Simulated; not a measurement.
C4H8O (`CC(C)C=O`), charge 0, multiplicity 1.

Give a relaxed structure at PBE0-D4/def2-TZVP. (Estimate.)

Computed: 
```xyz
13

C     0.378   -1.278    0.410
C     0.345    0.169   -0.078
C    -0.634    0.390   -1.213
C     0.079    1.076    1.093
O    -0.795    1.896    1.153
H     0.695   -1.945   -0.394
H     1.071   -1.408    1.245
H    -0.614   -1.598    0.740
H     1.363    0.428   -0.407
H    -1.650    0.143   -0.899
H    -0.637    1.433   -1.535
H    -0.378   -0.238   -2.069
H     0.775    0.931    1.952
```
This is one stationary point; other conformers may exist.

Wall-clock time of a run on this molecule: PBE0-D4/def2-TZVP vibrational analysis, 2.2 min. It ran on 4 threads of Intel Xeon Platinum 8375C. Shared host; development build.
